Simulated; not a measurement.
**Iodine, solid I2 (Cmce) under LDA: convergence with the Methfessel-Paxton smearing**

Aim: find which Methfessel-Paxton smearing width is enough for energy and pressure. The geometry was relaxed under LDA beforehand and stays fixed; 7 values are run, from 0.01 to 1.0 eV. Wanted are the values from which on the energy stays within 10 and 1 meV/atom, and the pressure within 0.5 GPa, of the narrowest run. Within the series other settings stay. Spin polarisation is left out.

Program: an electronic-structure code. Level of theory: DFT LDA, plane waves with PAW, scalar-relativistic. These are calculated values, not measurements.

1 further run of the same task is left out (set aside as unsound or not needed).

### Step 1. The starting structure

The structure is orthorhombic, space group Cmce (No. 64). The conventional cell has a = 7.177 Å, b = 4.283 Å, c = 9.627 Å, α = 90.00°, β = 90.00°, γ = 90.00°. I (site symmetry m) is surrounded by 1 I at 2.80 Å.

As a file:

```cif
data_structure
_symmetry_space_group_name_H-M 'P 1'
_symmetry_Int_Tables_number 1
_cell_length_a 4.1790
_cell_length_b 4.1790
_cell_length_c 9.6272
_cell_angle_alpha 90.000
_cell_angle_beta 90.000
_cell_angle_gamma 61.648
_cell_volume 147.96
loop_
_atom_site_label
_atom_site_type_symbol
_atom_site_fract_x
_atom_site_fract_y
_atom_site_fract_z
_atom_site_occupancy
I1 I 0.82543 0.17457 0.12318 1
I2 I 0.67457 0.32543 0.62318 1
I3 I 0.17457 0.82543 0.87682 1
I4 I 0.32543 0.67457 0.37682 1
```

### Step 2. Run at 0.01 eV

The run at 0.01 eV.

The input, input.yaml:

```yaml
crystal:
  lattice:
    - [3.5886574692, -2.141315036, 0.0]
    - [3.5886574692, 2.141315036, 0.0]
    - [0.0, 0.0, 9.627213001]
  atoms:
    - { symbol: I, position: [0.8254264989, 0.1745735011, 0.1231842597] }
    - { symbol: I, position: [0.6745735011, 0.3254264989, 0.6231842597] }
    - { symbol: I, position: [0.1745735011, 0.8254264989, 0.8768157403] }
    - { symbol: I, position: [0.3254264989, 0.6745735011, 0.3768157403] }
hamiltonian:
  xc: lda
  pseudopotentials:
    kind: paw
    paw:
      I: "pseudopotentials/I.paw"
basis:
  ecutwfc: 420
  fft_grid_basis: typed
kpoints:
  mp_grid: { grid: [9, 9, 4], shift: [0, 0, 0] }
magnetization:
  spin_polarized: false
scf:
  occupations: { method: methfessel_paxton, width: 0.01 }
  lower_state_search: "off"
output:
  stress: true
```

Started as:

```sh
$ dft run input.yaml --threads 2 --pin off --max-ram 5120MiB --backend cpu --events-out ev --progress --plain --runs-dir out
```

Standard output, shortened:

```text
Warning: <dir> the record states the generating functional pbe (its physics header spells it `PBE`), which answers neither for hamiltonian.xc's functional nor for the lda family's — results may be inconsistent (PPs are generated against a specific XC)
Warning: RAYON_NUM_THREADS=2 ignored (pool sized by the plan → 2); use --threads N
[...]
Pseudopotentials: kind: paw
Pseudopotential: I, paw, valence charge 17, recommended cutoff 420 eV (normal), <dir>
Functional definition: SPW92
[...]
Crystal: 4 atoms, lattice volume = 147.960 Å³
Basis set: ecut = 420 eV, 2865 PW (Γ)
Bands: 39, of which v1, the nominal top of the filled ones, is band 34 counted from 1 (33 counted from 0)
Symmetry: 8 space group operations
Space group: Cmce (ITA 64), of the structure as read, at distance tolerance 5.3e-5 Å
k-points: 75 of 324
[...]
SCF iter   1: F=—  HF=-29423.439125 eV  |F-HF|=—  |Δ(HF+E_count)|=         —  Δρ=4.38e-3  dr2=9.57e-3  ethr=1.77e-3  ⟨swp⟩=10.2  Hψ=14440  notcnv=0
[...]
SCF iter   7: F=-29423.438009 eV  HF=-29423.438009 eV  |F-HF|=7.97e-9  |Δ(HF+E_count)|=   2.72e-8  S|Δr|=    0.00e0  Δρ=2.25e-6  dr2=7.77e-9  ethr=1.47e-10  ⟨swp⟩=4.9  Hψ=9554  notcnv=0
[...]
SCF converged after 7 iterations
Stability not checked: this state was not tested for a lower state beside it, because cold or Methfessel-Paxton smearing, or corrected tetrahedra, fill the levels in a way that the test cannot read (fill_not_monotonic; see scf.lower_state_search)
Free energy (F): -29423.438009 eV
[...]
E sigma→0 (E₀):  -29423.438009 eV
Fermi energy:    6.891152 eV
Step filling:    the computed levels leave a gap of 0.6215 eV = 62.2 smearing widths at the electron count; against every level under it full and every level over it empty, smearing changes F+E_penalty+E_count by +0.00e0 meV and its σ→0 estimate by +0.00e0 meV
[...]
--- Stress (GPa, compression-positive) ---
       -0.019927       0.000000       0.000000
        0.000000       0.052749       0.000000
        0.000000       0.000000      -0.162872
  P = ⅓ Tr σ = -0.0434 GPa (-0.434 kbar)
```

Run time: 10 s. Hardware: 2 threads of Arm Neoverse V2, shared host; peak memory 0.56 GiB.

### Step 3. Run at 0.03 eV

The run at 0.03 eV.

Changes to input.yaml since step 2:

```diff
@@ -24,3 +24,3 @@
 scf:
-  occupations: { method: methfessel_paxton, width: 0.01 }
+  occupations: { method: methfessel_paxton, width: 0.03 }
   lower_state_search: "off"
```

Started as:

```sh
$ dft run input.yaml --threads 2 --pin off --max-ram 5120MiB --backend cpu --events-out ev --progress --plain --runs-dir out
```

Standard output, shortened:

```text
Warning: <dir> the record states the generating functional pbe (its physics header spells it `PBE`), which answers neither for hamiltonian.xc's functional nor for the lda family's — results may be inconsistent (PPs are generated against a specific XC)
Warning: RAYON_NUM_THREADS=2 ignored (pool sized by the plan → 2); use --threads N
[...]
[... 3 set-up lines as earlier in the session ...]
[...]
Crystal: 4 atoms, lattice volume = 147.960 Å³
Basis set: ecut = 420 eV, 2865 PW (Γ)
Bands: 39, of which v1, the nominal top of the filled ones, is band 34 counted from 1 (33 counted from 0)
[... 2 set-up lines as earlier in the session ...]
k-points: 75 of 324
[...]
SCF iter   1: F=—  HF=-29423.439144 eV  |F-HF|=—  |Δ(HF+E_count)|=         —  Δρ=4.38e-3  dr2=9.57e-3  ethr=1.77e-3  ⟨swp⟩=9.9  Hψ=14385  notcnv=0
[...]
SCF iter   7: F=-29423.438009 eV  HF=-29423.438009 eV  |F-HF|=7.39e-9  |Δ(HF+E_count)|=   2.75e-8  S|Δr|=    0.00e0  Δρ=2.18e-6  dr2=7.45e-9  ethr=1.47e-10  ⟨swp⟩=4.9  Hψ=9555  notcnv=0
[...]
SCF converged after 7 iterations
Stability not checked: this state was not tested for a lower state beside it, because cold or Methfessel-Paxton smearing, or corrected tetrahedra, fill the levels in a way that the test cannot read (fill_not_monotonic; see scf.lower_state_search)
Free energy (F): -29423.438009 eV
[...]
E sigma→0 (E₀):  -29423.438009 eV
Fermi energy:    6.890704 eV
Step filling:    the computed levels leave a gap of 0.6215 eV = 20.7 smearing widths at the electron count; against every level under it full and every level over it empty, smearing changes F+E_penalty+E_count by +1.84e-48 meV and its σ→0 estimate by -9.71e-47 meV
[...]
--- Stress (GPa, compression-positive) ---
       -0.019927       0.000000       0.000000
        0.000000       0.052750       0.000000
        0.000000       0.000000      -0.162872
  P = ⅓ Tr σ = -0.0433 GPa (-0.433 kbar)
```

Run time: 9.9 s. Hardware: 2 threads of Arm Neoverse V2, shared host; peak memory 0.55 GiB.

### Step 4. Run at 0.1 eV

The run at 0.1 eV.

Changes to input.yaml since step 3:

```diff
@@ -24,3 +24,3 @@
 scf:
-  occupations: { method: methfessel_paxton, width: 0.03 }
+  occupations: { method: methfessel_paxton, width: 0.1 }
   lower_state_search: "off"
```

Started as:

```sh
$ dft run input.yaml --threads 2 --pin off --max-ram 5120MiB --backend cpu --events-out ev --progress --plain --runs-dir out
```

Standard output, shortened:

```text
Warning: <dir> the record states the generating functional pbe (its physics header spells it `PBE`), which answers neither for hamiltonian.xc's functional nor for the lda family's — results may be inconsistent (PPs are generated against a specific XC)
Warning: RAYON_NUM_THREADS=2 ignored (pool sized by the plan → 2); use --threads N
[...]
[... 3 set-up lines as earlier in the session ...]
[...]
Crystal: 4 atoms, lattice volume = 147.960 Å³
Basis set: ecut = 420 eV, 2865 PW (Γ)
Bands: 39, of which v1, the nominal top of the filled ones, is band 34 counted from 1 (33 counted from 0)
[... 2 set-up lines as earlier in the session ...]
k-points: 75 of 324
[...]
SCF iter   1: F=—  HF=-29423.439146 eV  |F-HF|=—  |Δ(HF+E_count)|=         —  Δρ=4.38e-3  dr2=9.57e-3  ethr=1.77e-3  ⟨swp⟩=9.2  Hψ=13715  notcnv=0
[...]
SCF iter   7: F=-29423.438009 eV  HF=-29423.438009 eV  |F-HF|=7.44e-9  |Δ(HF+E_count)|=   2.80e-8  S|Δr|=    0.00e0  Δρ=2.19e-6  dr2=7.48e-9  ethr=1.47e-10  ⟨swp⟩=4.9  Hψ=9557  notcnv=0
[...]
SCF converged after 7 iterations
Stability not checked: this state was not tested for a lower state beside it, because cold or Methfessel-Paxton smearing, or corrected tetrahedra, fill the levels in a way that the test cannot read (fill_not_monotonic; see scf.lower_state_search)
Free energy (F): -29423.438009 eV
[...]
E sigma→0 (E₀):  -29423.438009 eV
Entropy (-TS):   0.000000 eV (0.000 meV/atom)
Fermi energy:    6.883324 eV
Step filling:    the computed levels leave a gap of 0.6215 eV = 6.2 smearing widths at the electron count; against every level under it full and every level over it empty, smearing changes F+E_penalty+E_count by +1.76e-5 meV and its σ→0 estimate by -7.43e-5 meV
[...]
--- Stress (GPa, compression-positive) ---
       -0.019926       0.000000       0.000000
        0.000000       0.052752       0.000000
        0.000000       0.000000      -0.162877
  P = ⅓ Tr σ = -0.0434 GPa (-0.434 kbar)
```

It took 9.9 s on 2 threads of Arm Neoverse V2, shared host; peak memory 0.56 GiB.

### Step 5. Run at 0.2 eV

The run at 0.2 eV.

Changes to input.yaml since step 4:

```diff
@@ -24,3 +24,3 @@
 scf:
-  occupations: { method: methfessel_paxton, width: 0.1 }
+  occupations: { method: methfessel_paxton, width: 0.2 }
   lower_state_search: "off"
```

Started as:

```sh
$ dft run input.yaml --threads 2 --pin off --max-ram 5120MiB --backend cpu --events-out ev --progress --plain --runs-dir out
```

Standard output, shortened:

```text
Warning: <dir> the record states the generating functional pbe (its physics header spells it `PBE`), which answers neither for hamiltonian.xc's functional nor for the lda family's — results may be inconsistent (PPs are generated against a specific XC)
Warning: RAYON_NUM_THREADS=2 ignored (pool sized by the plan → 2); use --threads N
[...]
[... 3 set-up lines as earlier in the session ...]
[...]
Crystal: 4 atoms, lattice volume = 147.960 Å³
Basis set: ecut = 420 eV, 2865 PW (Γ)
Bands: 39, of which v1, the nominal top of the filled ones, is band 34 counted from 1 (33 counted from 0)
[... 2 set-up lines as earlier in the session ...]
k-points: 75 of 324
[...]
SCF iter   1: F=—  HF=-29423.439001 eV  |F-HF|=—  |Δ(HF+E_count)|=         —  Δρ=4.38e-3  dr2=9.53e-3  ethr=1.77e-3  ⟨swp⟩=8.3  Hψ=13190  notcnv=0
[...]
SCF iter   7: F=-29423.437886 eV  HF=-29423.437886 eV  |F-HF|=7.99e-9  |Δ(HF+E_count)|=   2.83e-8  S|Δr|=    0.00e0  Δρ=2.23e-6  dr2=8.14e-9  ethr=1.47e-10  ⟨swp⟩=4.9  Hψ=9551  notcnv=0
[...]
SCF converged after 7 iterations
Stability not checked: this state was not tested for a lower state beside it, because cold or Methfessel-Paxton smearing, or corrected tetrahedra, fill the levels in a way that the test cannot read (fill_not_monotonic; see scf.lower_state_search)
Free energy (F): -29423.437886 eV
[...]
E sigma→0 (E₀):  -29423.438142 eV
Entropy (-TS):   0.001023 eV (0.256 meV/atom)
Fermi energy:    6.871576 eV
Step filling:    the computed levels leave a gap of 0.6212 eV = 3.1 smearing widths at the electron count; against every level under it full and every level over it empty, smearing changes F+E_penalty+E_count by +0.123 meV and its σ→0 estimate by -0.133 meV
[...]
--- Stress (GPa, compression-positive) ---
       -0.018206       0.000000       0.000000
        0.000000       0.053415       0.000000
        0.000000       0.000000      -0.170301
  P = ⅓ Tr σ = -0.0450 GPa (-0.450 kbar)
```

Wall time 8.8 s (2 threads of Arm Neoverse V2, shared host); peak memory 0.56 GiB.

### Step 6. Run at 0.3 eV

The run at 0.3 eV.

Changes to input.yaml since step 5:

```diff
@@ -24,3 +24,3 @@
 scf:
-  occupations: { method: methfessel_paxton, width: 0.2 }
+  occupations: { method: methfessel_paxton, width: 0.3 }
   lower_state_search: "off"
```

Started as:

```sh
$ dft run input.yaml --threads 2 --pin off --max-ram 5120MiB --backend cpu --events-out ev --progress --plain --runs-dir out
```

Standard output, shortened:

```text
Warning: <dir> the record states the generating functional pbe (its physics header spells it `PBE`), which answers neither for hamiltonian.xc's functional nor for the lda family's — results may be inconsistent (PPs are generated against a specific XC)
Warning: RAYON_NUM_THREADS=2 ignored (pool sized by the plan → 2); use --threads N
[...]
[... 3 set-up lines as earlier in the session ...]
[...]
Crystal: 4 atoms, lattice volume = 147.960 Å³
Basis set: ecut = 420 eV, 2865 PW (Γ)
Bands: 39, of which v1, the nominal top of the filled ones, is band 34 counted from 1 (33 counted from 0)
[... 2 set-up lines as earlier in the session ...]
k-points: 75 of 324
[...]
SCF iter   1: F=—  HF=-29423.436965 eV  |F-HF|=—  |Δ(HF+E_count)|=         —  Δρ=4.35e-3  dr2=9.33e-3  ethr=1.77e-3  ⟨swp⟩=7.7  Hψ=12767  notcnv=0
[...]
SCF iter   7: F=-29423.435943 eV  HF=-29423.435943 eV  |F-HF|=7.96e-9  |Δ(HF+E_count)|=   2.82e-8  S|Δr|=    0.00e0  Δρ=2.23e-6  dr2=8.13e-9  ethr=1.47e-10  ⟨swp⟩=4.9  Hψ=9578  notcnv=0
[...]
SCF converged after 7 iterations
Stability not checked: this state was not tested for a lower state beside it, because cold or Methfessel-Paxton smearing, or corrected tetrahedra, fill the levels in a way that the test cannot read (fill_not_monotonic; see scf.lower_state_search)
Free energy (F): -29423.435943 eV
[...]
E sigma→0 (E₀):  -29423.438924 eV
Entropy (-TS):   0.011928 eV (2.982 meV/atom)
Fermi energy:    6.900242 eV
Step filling:    the computed levels leave a gap of 0.6198 eV = 2.1 smearing widths at the electron count; against every level under it full and every level over it empty, smearing changes F+E_penalty+E_count by +2.071 meV and its σ→0 estimate by -0.911 meV
[...]
--- Stress (GPa, compression-positive) ---
       -0.009129       0.000000       0.000000
        0.000000       0.042328       0.000000
        0.000000       0.000000      -0.211135
  P = ⅓ Tr σ = -0.0593 GPa (-0.593 kbar)
```

It took 8.8 s on 2 threads of Arm Neoverse V2, shared host; peak memory 0.56 GiB.

### Step 7. Run at 0.6 eV

The run at 0.6 eV.

Changes to input.yaml since step 6:

```diff
@@ -24,3 +24,3 @@
 scf:
-  occupations: { method: methfessel_paxton, width: 0.3 }
+  occupations: { method: methfessel_paxton, width: 0.6 }
   lower_state_search: "off"
```

Started as:

```sh
$ dft run input.yaml --threads 2 --pin off --max-ram 5120MiB --backend cpu --events-out ev --progress --plain --runs-dir out
```

Standard output, shortened:

```text
Warning: <dir> the record states the generating functional pbe (its physics header spells it `PBE`), which answers neither for hamiltonian.xc's functional nor for the lda family's — results may be inconsistent (PPs are generated against a specific XC)
Warning: RAYON_NUM_THREADS=2 ignored (pool sized by the plan → 2); use --threads N
band count auto-derived: 42 (N_el = 68.0; filled up to band 34; 39 by the electrons, moments and atoms)
[...]
[... 3 set-up lines as earlier in the session ...]
[...]
Crystal: 4 atoms, lattice volume = 147.960 Å³
Basis set: ecut = 420 eV, 2865 PW (Γ)
Bands: 42, of which v1, the nominal top of the filled ones, is band 34 counted from 1 (33 counted from 0)
[... 2 set-up lines as earlier in the session ...]
k-points: 75 of 324
[...]
SCF iter   1: F=—  HF=-29423.387054 eV  |F-HF|=—  |Δ(HF+E_count)|=         —  Δρ=4.25e-3  dr2=8.61e-3  ethr=1.77e-3  ⟨swp⟩=8.6  Hψ=14640  notcnv=0
[...]
SCF iter   7: F=-29423.386626 eV  HF=-29423.386626 eV  |F-HF|=1.95e-8  |Δ(HF+E_count)|=   5.02e-8  S|Δr|=    0.00e0  Δρ=3.41e-6  dr2=2.21e-8  ethr=1.47e-10  ⟨swp⟩=4.9  Hψ=9902  notcnv=0
[...]
SCF converged after 7 iterations
Stability not checked: this state was not tested for a lower state beside it, because cold or Methfessel-Paxton smearing, or corrected tetrahedra, fill the levels in a way that the test cannot read (fill_not_monotonic; see scf.lower_state_search)
Free energy (F): -29423.386626 eV
[...]
E sigma→0 (E₀):  -29423.425730 eV
Entropy (-TS):   0.156414 eV (39.104 meV/atom)
Fermi energy:    6.698703 eV
Step filling:    the computed levels leave a gap of 0.6123 eV = 1.0 smearing widths at the electron count; against every level under it full and every level over it empty, smearing changes F+E_penalty+E_count by +51.518 meV and its σ→0 estimate by +12.415 meV
[...]
--- Stress (GPa, compression-positive) ---
        0.018550       0.000000       0.000000
        0.000000      -0.138173       0.000000
        0.000000       0.000000      -0.571006
  P = ⅓ Tr σ = -0.2302 GPa (-2.302 kbar)
```

Wall time 9.2 s (2 threads of Arm Neoverse V2, shared host); peak memory 0.57 GiB.

### Step 8. Run at 1.0 eV

The run at 1.0 eV.

Changes to input.yaml since step 7:

```diff
@@ -24,3 +24,3 @@
 scf:
-  occupations: { method: methfessel_paxton, width: 0.6 }
+  occupations: { method: methfessel_paxton, width: 1.0 }
   lower_state_search: "off"
```

Started as:

```sh
$ dft run input.yaml --threads 2 --pin off --max-ram 5120MiB --backend cpu --events-out ev --progress --plain --runs-dir out
```

Standard output, shortened:

```text
Warning: <dir> the record states the generating functional pbe (its physics header spells it `PBE`), which answers neither for hamiltonian.xc's functional nor for the lda family's — results may be inconsistent (PPs are generated against a specific XC)
Warning: RAYON_NUM_THREADS=2 ignored (pool sized by the plan → 2); use --threads N
band count auto-derived: 45 (N_el = 68.0; filled up to band 34; 39 by the electrons, moments and atoms)
[...]
[... 3 set-up lines as earlier in the session ...]
[...]
Crystal: 4 atoms, lattice volume = 147.960 Å³
Basis set: ecut = 420 eV, 2865 PW (Γ)
Bands: 45, of which v1, the nominal top of the filled ones, is band 34 counted from 1 (33 counted from 0)
[... 2 set-up lines as earlier in the session ...]
k-points: 75 of 324
[...]
SCF iter   1: F=—  HF=-29423.237897 eV  |F-HF|=—  |Δ(HF+E_count)|=         —  Δρ=4.31e-3  dr2=9.08e-3  ethr=1.77e-3  ⟨swp⟩=10.6  Hψ=17191  notcnv=0
[...]
SCF iter   7: F=-29423.237551 eV  HF=-29423.237551 eV  |F-HF|=2.21e-8  |Δ(HF+E_count)|=   1.52e-7  S|Δr|=    0.00e0  Δρ=4.47e-6  dr2=4.50e-8  ethr=1.47e-10  ⟨swp⟩=5.0  Hψ=11816  notcnv=0
[...]
SCF converged after 7 iterations
Stability not checked: this state was not tested for a lower state beside it, because cold or Methfessel-Paxton smearing, or corrected tetrahedra, fill the levels in a way that the test cannot read (fill_not_monotonic; see scf.lower_state_search)
Free energy (F): -29423.237551 eV
[...]
E sigma→0 (E₀):  -29423.345694 eV
Entropy (-TS):   0.432571 eV (108.143 meV/atom)
Fermi energy:    6.817261 eV
Step filling:    the computed levels leave a gap of 0.6160 eV = 0.6 smearing widths at the electron count; against every level under it full and every level over it empty, smearing changes F+E_penalty+E_count by +200.654 meV and its σ→0 estimate by +92.511 meV
[...]
--- Stress (GPa, compression-positive) ---
       -0.032977       0.000000       0.000000
        0.000000      -0.465476       0.000000
        0.000000       0.000000      -0.832754
  P = ⅓ Tr σ = -0.4437 GPa (-4.437 kbar)
```

It took 9.6 s on 2 threads of Arm Neoverse V2, shared host; peak memory 0.59 GiB.

### Step 9. Convergence table

Differences are taken from the run at 0.01 eV.

```tsv
smearing (eV)	F (meV/atom)	E(σ → 0) (meV/atom)	P (GPa)	SCF cycles	CPU time
0.01	0.00	0.00	-0.04	7	20 s
0.03	0.00	0.00	-0.04	7	20 s
0.1	0.00	0.00	-0.04	7	19 s
0.2	0.03	-0.03	-0.05	7	17 s
0.3	0.52	-0.23	-0.06	7	17 s
0.6	12.85	3.07	-0.23	7	18 s
1.0	50.11	23.08	-0.44	7	19 s
```

### Step 10. Results

```
                                    quantity         value
E(σ → 0) stays within 10 meV/atom of 0.01 eV  up to 0.6 eV
            E(σ → 0) stays within 1 meV/atom  up to 0.3 eV
               pressure stays within 0.5 GPa  up to 1.0 eV
                         pressure at 0.01 eV     -0.04 GPa
```

At 1.0 eV the energy differs by +23.1 meV/atom and the pressure by -0.4 GPa. The free energy F moves by +50.1 meV/atom over the range, and the estimate for σ → 0 by +23.1. While the width stays far under the gap, it changes nothing. The cell taken over is 10 % smaller than the measured one (41.15 Å³/atom, COD), which weighs on all values here.
